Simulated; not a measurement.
Born–Oppenheimer molecular dynamics of CH6BCl (9 atoms, charge 0, multiplicity 1). It starts at the highest image of a converged band, a first-order saddle point between two minima.

Theory: RKS PBE/def2-SVP.

* ensemble: NVE (velocity Verlet)
* time step: 0.5 fs
* steps asked: 200
* starting velocities drawn for: 300 K
* seed: 5105

First frame:

```xyz
9
Properties=species:S:1:pos:R:3
B -0.057 -0.099 0.113
H -0.201 0.105 1.369
H 1.034 0.280 -0.253
C -1.382 -0.013 -0.727
H -2.249 -0.531 -0.273
H -1.651 1.064 -0.820
H -1.242 -0.393 -1.760
Cl 0.363 -2.268 0.560
H 0.040 -1.069 1.321
```

Task: What does the run give?

Result: All steps were run.

| Property | Result |
| --- | --- |
| steps done | 200 |
| time covered | 100 fs |
| mean temperature over the second half | 969 K |
| spread of the potential energy over the second half | 11.6 meV per atom |
| mean potential energy of the second half above the start | -67.2 meV per atom |

The conserved energy stayed within 0.39 meV per atom of its start (net change -0.12 meV per atom), so the integration is sound. The kinetic energy rose, since the run started high on the potential surface and went downhill. It ends in pieces (CH4BCl + H2), so much of that is their flight and rotation, not heat. A run of 0.1 ps of so small a system gives no equilibrium averages. The orbitals stay closed-shell, which can raise the energy where a bond breaks towards radicals; this wasn't checked here.

Task: What happens to the structure?

Result: Between its relaxed ends the band would form B1–Cl8, H2–H9 and break B1–H2, Cl8–H9. These pairs go: B1–Cl8 2.25 → 1.78 Å, H2–H9 1.20 → 0.80 Å, B1–H2 1.28 → 6.72 Å, Cl8–H9 1.46 → 7.35 Å. In the last frame they stand as after the step (other bonds may differ from the relaxed reactants and products). It ends as CH4BCl + H2. Pairs count as bonded within 1.25 times the sum of covalent radii (0.12 Å more for H–H). The details hang on the random start.

Task: How do temperature and energy run in time?

Result: 
```json
{"time (fs)": "0.0", "T (K)": "300", "potential energy less start (eV)": "0.000", "conserved less start (meV/atom)": "0.00"}
{"time (fs)": "8.0", "T (K)": "143", "potential energy less start (eV)": "0.144", "conserved less start (meV/atom)": "0.16"}
{"time (fs)": "16.0", "T (K)": "307", "potential energy less start (eV)": "-0.005", "conserved less start (meV/atom)": "0.08"}
{"time (fs)": "24.0", "T (K)": "617", "potential energy less start (eV)": "-0.287", "conserved less start (meV/atom)": "0.01"}
{"time (fs)": "32.0", "T (K)": "890", "potential energy less start (eV)": "-0.533", "conserved less start (meV/atom)": "0.11"}
{"time (fs)": "40.0", "T (K)": "771", "potential energy less start (eV)": "-0.425", "conserved less start (meV/atom)": "0.13"}
{"time (fs)": "48.0", "T (K)": "956", "potential energy less start (eV)": "-0.593", "conserved less start (meV/atom)": "0.02"}
{"time (fs)": "56.0", "T (K)": "1123", "potential energy less start (eV)": "-0.745", "conserved less start (meV/atom)": "-0.08"}
{"time (fs)": "64.0", "T (K)": "814", "potential energy less start (eV)": "-0.465", "conserved less start (meV/atom)": "-0.06"}
{"time (fs)": "72.0", "T (K)": "998", "potential energy less start (eV)": "-0.633", "conserved less start (meV/atom)": "-0.19"}
{"time (fs)": "80.0", "T (K)": "1117", "potential energy less start (eV)": "-0.740", "conserved less start (meV/atom)": "-0.15"}
{"time (fs)": "88.0", "T (K)": "950", "potential energy less start (eV)": "-0.590", "conserved less start (meV/atom)": "-0.18"}
{"time (fs)": "96.0", "T (K)": "1030", "potential energy less start (eV)": "-0.662", "conserved less start (meV/atom)": "-0.18"}
```

Run time: 4.8 min on 1 thread of Arm Neoverse V2, with other jobs on the host, peak memory 0.14 GiB.
